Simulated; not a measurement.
PBE against CCSD(T) for fluorine. Each level is taken at its own relaxed geometries (where no basis is named, def2-TZVP; correlated levels with the program's default frozen cores; DFT functionals carry a dispersion term only where D3 is named; B3LYP without a tag has the VWN-RPA local term).

The structure compared is the lowest at CCSD(T) among those that both levels reach and that pass the checks made (modes over 15 cm⁻¹, clear bonding, no singlet with degenerate open orbitals and, where defined, T1 under 0.022 for singlets or 0.03 for open shells and <S²> within 0.1 of the pure value). Its geometry at CCSD(T):

```xyz
2

F      0.7083     0.0084    -0.0126
F     -0.7083    -0.0084     0.0126
```
Charge 0, spin multiplicity 1.

```tsv
quantity	B3LYP/6-31G*	HF/STO-3G	PBE	r2SCAN	B3LYP (VWN5)	PBE0	CCSD(T)	PBE − CCSD(T)
mean F–F bond of the singlet (Å)	1.403	1.315	1.413	1.399	1.397	1.376	1.417	-0.004
highest mode of the singlet (cm⁻¹)	1065	1678	997	1047	1049	1100	916	+81
```

Singlets are restricted at PBE, r2SCAN, B3LYP (VWN5), PBE0, CCSD(T). Singlets are unrestricted at B3LYP/6-31G*, HF/STO-3G. CCSD(T) started from a stationary point reached with PBE0/def2-TZVP. Multiplicity 3 is left out (a loose contact at CCSD(T)). Multiplicity 5 is left out (unconverged or unlike at the two levels, or too high above the lowest end found). 

CCSD(T) is a level with limits of its own, so these are differences from it and not errors. Differences are taken before rounding.
CCSD(T): The log notes that the restricted HF determinant, a minimum among restricted ones, is lowered by spin polarisation, as is common in HF with low-lying triplets, stretched bonds or diradicals.
Bonds are judged by distance (1.2 times the sum of covalent radii, 1.32 for bridging hydrogen, 1.5 where pieces are held stiffly; atoms across a flat four-ring of two O, N, S or halogen bridges, and doubly bridged s-block atoms, are not joined).
